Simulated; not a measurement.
Program: an electronic-structure code.

Input file:

```yaml
crystal:
  periodic: [false, false, false]
  atoms:
    - { symbol: C, position_ang: [-1.807448, -0.075017, -0.219411] }
    - { symbol: C, position_ang: [-0.363106, -0.261488, 0.398439] }
    - { symbol: F, position_ang: [-0.485621, 0.132337, 1.694156] }
    - { symbol: F, position_ang: [0.20462, -1.472473, 0.346174] }
    - { symbol: C, position_ang: [0.964398, 0.544035, -0.627515] }
    - { symbol: Cl, position_ang: [1.561376, 2.21709, -0.435415] }
    - { symbol: H, position_ang: [-2.621159, -0.740642, -0.022991] }
    - { symbol: H, position_ang: [-1.703125, 0.102269, -1.357686] }
    - { symbol: H, position_ang: [-2.229508, 0.913975, 0.124994] }
    - { symbol: H, position_ang: [0.525945, 0.143367, -1.330856] }
    - { symbol: H, position_ang: [1.691854, -0.152716, -0.254722] }
magnetization:
  spin_polarized: true
basis:
  gaussian: { orbitals: "6-31G*" }
hamiltonian:
  xc: blyp
  dispersion: d4
md:
  timestep: 0.5
  n_steps: 25
  ensemble: npt_langevin
  temperature: 2000.0
  initial_velocities: maxwell_boltzmann
  seed: 994621
  pressure: 1.0
```

Launched with:

```bash
$ dft run input.yaml --threads 2 --pin off --max-ram 3072MiB --backend cpu --events-out ev --progress --plain --runs-dir out
```

Question: What does the program answer?

Answer: The program refused the input.

```
Error: invalid value for `basis.gaussian`: such a run doesn't read md.pressure; remove what it names
```

Time and hardware: the BLYP-D4/6-31G* dynamics run behind this (11 atoms in its input) lasted 0.03 s of wall time on 2 threads of Arm Neoverse N1. The host was shared with other jobs. The program was a development build.
